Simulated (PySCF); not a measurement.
PySCF job for Li2, SMILES [Li][Li], CAM-B3LYP/def2-TZVPD. Coordinates come from a B3LYP-D3(BJ)/def2-TZVPD optimisation.

```python
import numpy as np
from pyscf import gto, scf, dft, lo
from pyscf.data import radii
from pyscf.prop.polarizability import rks as pol

mol = gto.M(
    atom='''
    Li    0.00000000    0.00000000   -1.36060526
    Li    0.00000000    0.00000000    1.36060526
    ''',
    basis='def2-TZVPD',
    charge=0,
    spin=0,
    symmetry=True,
    symmetry_subgroup='D2h',
    max_memory=1600,
    verbose=4,
)
mf = dft.RKS(mol, xc='cam-b3lyp').density_fit(auxbasis='def2-universal-jkfit')
mf.grids.level = 3
mf.conv_tol = 1e-10
mf.max_cycle = 100
mf.kernel()
mf.analyze()

# [left out here: the lines that compute and print the populations, bond orders and multipoles]
```

Program output:

```
PySCF version 2.14.0

[INPUT] verbose = 4
[INPUT] num. atoms = 2
[INPUT] num. electrons = 6
[INPUT] charge = 0
[INPUT] spin (= nelec alpha-beta = 2S) = 0
[INPUT] symmetry True subgroup D2h
[INPUT] Mole.unit = angstrom
[INPUT] Symbol           X                Y                Z      unit          X                Y                Z       unit  Magmom
[INPUT]  1 Li     0.000000000000   0.000000000000  -1.360605260000 AA    0.000000000000   0.000000000000  -2.571171305043 Bohr   0.0
[INPUT]  2 Li     0.000000000000   0.000000000000   1.360605260000 AA    0.000000000000   0.000000000000   2.571171305043 Bohr   0.0

nuclear repulsion = 1.75017510158678
point group symmetry = Dooh, use subgroup D2h
symmetry origin: [0. 0. 0.]
symmetry axis x: [1. 0. 0.]
symmetry axis y: [0. 1. 0.]
symmetry axis z: [0. 0. 1.]
num. orbitals of irrep Ag = 9
num. orbitals of irrep B2g = 4
num. orbitals of irrep B3g = 4
num. orbitals of irrep B1u = 9
num. orbitals of irrep B2u = 4
num. orbitals of irrep B3u = 4
number of shells = 18
number of NR pGTOs = 46
number of NR cGTOs = 34
basis = def2-TZVPD
ecp = {}


[settings echo left out]
init E= -14.9196245402552
HOMO (Ag) = -0.171069686584748  LUMO (B1u) = -0.0533779354887152  gap/eV = 3.20256
cycle= 1 E= -14.9747185249127  delta_E= -0.0551  |g|= 0.0417  |ddm|= 0.72
HOMO (Ag) = -0.170168469184963  LUMO (B1u) = -0.0255006944471918  gap/eV = 3.93661
cycle= 2 E= -14.9751578024731  delta_E= -0.000439  |g|= 0.00463  |ddm|= 0.052
HOMO (Ag) = -0.169939949675141  LUMO (B1u) = -0.0249189111425987  gap/eV = 3.94622
cycle= 3 E= -14.9751992268387  delta_E= -4.14e-05  |g|= 0.0016  |ddm|= 0.0205
HOMO (Ag) = -0.169379719928445  LUMO (B1u) = -0.0245364694590311  gap/eV = 3.94139
cycle= 4 E= -14.9752051340024  delta_E= -5.91e-06  |g|= 0.000255  |ddm|= 0.0106
HOMO (Ag) = -0.169345031165514  LUMO (B1u) = -0.0245032579247102  gap/eV = 3.94135
cycle= 5 E= -14.9752053372207  delta_E= -2.03e-07  |g|= 1.68e-05  |ddm|= 0.00246
HOMO (Ag) = -0.169349103318858  LUMO (B1u) = -0.0245037988642482  gap/eV = 3.94144
cycle= 6 E= -14.975205337881  delta_E= -6.6e-10  |g|= 3e-06  |ddm|= 0.000142
HOMO (Ag) = -0.169349913930002  LUMO (B1u) = -0.0245036286785596  gap/eV = 3.94147
cycle= 7 E= -14.9752053379018  delta_E= -2.09e-11  |g|= 3.68e-07  |ddm|= 2.87e-05
HOMO (Ag) = -0.169349704114317  LUMO (B1u) = -0.0245034465125347  gap/eV = 3.94147
Extra cycle  E= -14.9752053379021  delta_E= -2.74e-13  |g|= 9.77e-08  |ddm|= 2.93e-06
converged SCF energy = -14.9752053379021
**** SCF Summaries ****
Total Energy =                         -14.975205337902095
Nuclear Repulsion Energy =               1.750175101586775
One-electron Energy =                  -23.086496198191234
Two-electron Energy =                    6.361115758702366
Two-electron Coulomb Energy =           10.015208319490290
DFT Exchange-Correlation Energy =       -3.654092560787924
HOMO-LUMO gap [eV] =                     3.941467429154466
Wave-function symmetry = Ag
occupancy for each irrep:     Ag  B2g  B3g  B1u  B2u  B3u
                               2    0    0    1    0    0
**** MO energy ****
MO #1 (Ag #1), energy= -2.07553050592073 occ= 2
MO #2 (B1u #1), energy= -2.07520686503076 occ= 2
MO #3 (Ag #2), energy= -0.169349704114317 occ= 2
MO #4 (B1u #2), energy= -0.0245034465125347 occ= 0
MO #5 (B2u #1), energy= -0.00141590781306783 occ= 0
MO #6 (B3u #1), energy= -0.00141590781306784 occ= 0
MO #7 (Ag #3), energy= 0.0127951074312569 occ= 0
MO #8 (B2g #1), energy= 0.0361163322826483 occ= 0
MO #9 (B3g #1), energy= 0.0361163322826485 occ= 0
MO #10 (B1u #3), energy= 0.045226439332303 occ= 0
MO #11 (Ag #4), energy= 0.0752528971988204 occ= 0
MO #12 (B2u #2), energy= 0.0784460567962908 occ= 0
MO #13 (B3u #2), energy= 0.0784460567962905 occ= 0
MO #14 (Ag #5), energy= 0.110030224267344 occ= 0
MO #15 (B2g #2), energy= 0.118087569571364 occ= 0
MO #16 (B3g #2), energy= 0.118087569571364 occ= 0
MO #17 (B1u #4), energy= 0.151721109793427 occ= 0
MO #18 (B1u #5), energy= 0.219675803927931 occ= 0
MO #19 (B2g #3), energy= 0.586811550288506 occ= 0
MO #20 (B3g #3), energy= 0.586811550288506 occ= 0
MO #21 (B1u #6), energy= 0.587667365648801 occ= 0
MO #22 (B2u #3), energy= 0.59110844686666 occ= 0
MO #23 (B3u #3), energy= 0.59110844686666 occ= 0
MO #24 (Ag #6), energy= 0.598839793460272 occ= 0
MO #25 (Ag #7), energy= 1.48198059615827 occ= 0
MO #26 (B1u #7), energy= 1.5313094237981 occ= 0
MO #27 (B2g #4), energy= 5.89930902600917 occ= 0
MO #28 (B3g #4), energy= 5.89930902600917 occ= 0
MO #29 (B2u #4), energy= 5.90151569990776 occ= 0
MO #30 (B3u #4), energy= 5.90151569990776 occ= 0
MO #31 (Ag #8), energy= 5.90229074695678 occ= 0
MO #32 (B1u #8), energy= 5.91384828155422 occ= 0
MO #33 (Ag #9), energy= 14.1160259764402 occ= 0
MO #34 (B1u #9), energy= 14.176598923383 occ= 0
 ** Mulliken pop on meta-lowdin orthogonal AOs  **
 ** Mulliken pop  **
pop of  0 Li 1s           1.99939
pop of  0 Li 2s           0.97078
pop of  0 Li 3s           0.00102
pop of  0 Li 4s           0.00082
pop of  0 Li 5s           0.00014
pop of  0 Li 2px          0.00000
pop of  0 Li 2py          0.00000
pop of  0 Li 2pz          0.01966
pop of  0 Li 3px          0.00000
pop of  0 Li 3py          0.00000
pop of  0 Li 3pz          0.00549
pop of  0 Li 4px          0.00000
pop of  0 Li 4py          0.00000
pop of  0 Li 4pz          0.00236
pop of  0 Li 5px          0.00000
pop of  0 Li 5py          0.00000
pop of  0 Li 5pz          0.00034
pop of  1 Li 1s           1.99939
pop of  1 Li 2s           0.97078
pop of  1 Li 3s           0.00102
pop of  1 Li 4s           0.00082
pop of  1 Li 5s           0.00014
pop of  1 Li 2px          0.00000
pop of  1 Li 2py          0.00000
pop of  1 Li 2pz          0.01966
pop of  1 Li 3px          0.00000
pop of  1 Li 3py          0.00000
pop of  1 Li 3pz          0.00549
pop of  1 Li 4px          0.00000
pop of  1 Li 4py          0.00000
pop of  1 Li 4pz          0.00236
pop of  1 Li 5px          0.00000
pop of  1 Li 5py          0.00000
pop of  1 Li 5pz          0.00034
 [note: PySCF takes these on meta-Lowdin orbitals]
 ** Mulliken atomic charges  **
charge of    0Li =     -0.00000
charge of    1Li =     -0.00000
Dipole moment(X, Y, Z, Debye):  0.00000,  0.00000, -0.00000
Mulliken charges [-0. -0.] spin [0. 0.]
lowdin charges [ 0. -0.] spin [0. 0.]
meta_lowdin charges [-0. -0.] spin [0. 0.]
IAO charges [ 0. -0.] spin [0. 0.]
bond order Li1-Li2: Mayer 1.001, Wiberg (Lowdin) 1.014
dipole / D [0. 0. 0.] traceless quadrupole (Buckingham) / D A [[-6.9136  0.      0.    ]
 [ 0.     -6.9136  0.    ]
 [ 0.      0.     13.8271]]
ESP charges [ 0. -0.]
Isotropic polarizability 187.076391615
Polarizability anisotropy 81.5781359735
```

The calculation finished and met its thresholds.
